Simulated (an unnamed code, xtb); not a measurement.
Stretching the C1–H3 bond in C2H6 (SMILES CC) (multiplicity 1 held, fragments rigid). Energies count from the point at 1.092 Å.
Geometry at that point (charge 0, multiplicity 1):
```xyz
8

C     -0.759     0.081    -0.013
C      0.759    -0.081     0.013
H     -1.219    -0.601    -0.731
H     -1.044     1.097    -0.294
H     -1.197    -0.125     0.965
H      1.044    -1.097     0.294
H      1.219     0.601     0.731
H      1.197     0.125    -0.965
```

R- and RO- levels are restricted; in cc, def2 and unpolarised 6-31G sets they are followed outwards from rest. Active spaces are followed from a long bond inwards. Levels need not reach the same state.

Correlated levels freeze the cores.

Run with the unnamed code; xtb for the GFN methods. Each number belongs to the level named beside it. The GFN methods have no spin term and hold the electronic entropy of 300 K.

Energies in kcal/mol.

| R (Å) | GFN2-xTB | R-CCSD(T)/cc-pVDZ | R-CCSDT(Q)/cc-pVDZ | FIC-MRCISD+Q on CASSCF(2,2)/cc-pVDZ |
|---|---|---|---|---|
| 0.873 | 28.0 | 33.6 | 33.6 | 33.5 |
| 0.983 | 5.1 | 7.4 | 7.5 | 7.4 |
| 1.092 | 0.0 | 0.0 | 0.0 | 0.0 |
| 1.201 | 3.7 | 2.7 | 2.7 | 2.8 |
| 1.310 | 11.8 | 10.8 | 10.7 | 10.8 |
| 1.474 | 27.2 | 26.9 | 26.8 | 26.9 |
| 1.638 | 43.5 | 43.8 | 43.6 | 43.8 |
| 1.911 | 68.8 | 68.5 | 68.2 | 68.3 |
| 2.184 | ___ | 86.2 | 86.1 | 86.1 |
| 2.511 | ___ | 98.2 | 99.1 | 99.1 |
| 2.948 | ___ | 101.7 | 106.7 | 106.8 |
| 3.494 | 130.7 | 96.2 | 109.3 | 109.6 |

Question: Complete the blanks.

Answer: 
- 2.948, GFN2-xTB: 122.6
- 2.511, GFN2-xTB: 107.8
- 2.184, GFN2-xTB: 89.5

Doubts at one or more of the structures used: a restricted determinant that unrestricted orbitals would lower (R-CCSD(T)/cc-pVDZ, R-CCSDT(Q)/cc-pVDZ); other coupled-cluster roots lie near (R-CCSD(T)/cc-pVDZ, R-CCSDT(Q)/cc-pVDZ); T1 above 0.05 (R-CCSD(T)/cc-pVDZ, R-CCSDT(Q)/cc-pVDZ).
